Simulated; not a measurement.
Input for the program: R-B3LYP/def2-TZVPPD on CH5N (SMILES CN) with ghost functions, monomers drawn apart or pushed together. Files ending in .json are basis or fitting sets from the Basis Set Exchange.

Input:
```yaml
crystal:
  periodic: [false, false, false]
  atoms:
    - {symbol: C, position_ang: [-0.97873454, 0.27068684, 0.08908534]}
    - {symbol: N, position_ang: [0.42796626, 0.15752885, 0.47034665]}
    - {symbol: H, position_ang: [-1.23483001, -0.54924968, -0.58361660]}
    - {symbol: H, position_ang: [-1.12707285, 1.20073525, -0.46169034]}
    - {symbol: H, position_ang: [-1.68813673, 0.25599230, 0.92701826]}
    - {symbol: H, position_ang: [0.59615197, -0.70615524, 0.97161587]}
    - {symbol: H, position_ang: [0.69621165, 0.91703106, 1.08415675]}
basis:
  gaussian:
    orbitals: def2-TZVPPD.json
    ghost_atoms:
      - {symbol: C, position_ang: [1.63742731, -0.26882622, 5.50592405]}
      - {symbol: Si, position_ang: [-0.22374065, -0.14148172, 5.30588945]}
      - {symbol: H, position_ang: [1.91039542, -1.20665390, 5.99322883]}
      - {symbol: H, position_ang: [2.01722410, 0.55099472, 6.11841929]}
      - {symbol: H, position_ang: [2.14596629, -0.23106596, 4.54115537]}
      - {symbol: H, position_ang: [-0.74293154, -1.25883920, 4.48064991]}
      - {symbol: H, position_ang: [-0.59733213, 1.13429093, 4.64876181]}
      - {symbol: H, position_ang: [-0.88759362, -0.19421160, 6.63119710]}
hamiltonian:
  xc: {name: B3LYP}
scf: {lower_state_search: off}
```

Output:

```
WARN dft: RAYON_NUM_THREADS=2 ignored (pool sized by the plan → 2); use --threads N
Functional definition: B3LYP
these checks for a lower state are left out or cut short: stability, starts, cluster_reference, orbital_swaps, neighbouring_geometries, increment
integrals: 0.29 GiB planned
1418 factors; their error is unknown
mean field: 2.38 GiB planned
mean field evaluation 1: about -2601.9611 eV, gradient 6.1e1 eV
mean field evaluation 2: about -2590.5682 eV, gradient 9.1e1 eV
mean field evaluation 4: about -2609.6854 eV, gradient 5.2e0 eV
mean field evaluation 8: about -2609.7288 eV, gradient 4.3e-2 eV
mean field evaluation 16: about -2609.7288 eV, gradient 4.7e-6 eV
mean field -2609.72878868 eV, -95.9057640464 hartree, gradient 4.7e-6 eV, S^2 0.000000; 0 other end points of the search recorded, 0 dependent functions left out
reference -2609.72902090 eV, -95.9057725801 hartree; 9, 9 occupied and 337, 337 virtual orbitals, 1418 factors
Total energy: -2609.72902090 eV, -95.9057725801 hartree
Checks for a lower state left out: stability, starts, cluster_reference, orbital_swaps, neighbouring_geometries, increment
```

The run converged.

Cost: roughly 8 core-seconds.
